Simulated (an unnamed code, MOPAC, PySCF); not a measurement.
Dimer: HCl (SMILES Cl) (first 2 atoms) with H2S (SMILES S); geometry from B3LYP-D3(BJ)/def2-TZVP, rigid monomers moved along the line of their centres of mass till H2···S3 is 2.15 Å.
(charge 0, multiplicity 1):
```csv
atom,x (Å),y (Å),z (Å)
Cl,0.5536,0.1862,-0.6266
H,0.4726,0.3489,0.6605
S,0.2987,0.4172,2.8013
H,-0.8325,-0.3071,2.7785
H,1.0687,-0.6743,2.9447
```

Monomers are frozen at their geometry in the pair; levels with a basis set take the counterpoise correction.

The state that PM7 reach isn't checked; PM7 holds dispersion and hydrogen-bond terms.

Codes used: unnamed code; MOPAC for PM7 (differences of heats of formation); PySCF for the dispersion terms. Values without a source in brackets are computed.

### Question
What interaction energy does B3LYP-D3(BJ)/def2-TZVPPD give?

### Answer
-155 meV

### Question
Give the interaction energy at the level PBE-D3(BJ)/def2-TZVPPD.

### Answer
-205 meV

### Question
Predict the interaction energy from PM7.

### Answer
-27 meV
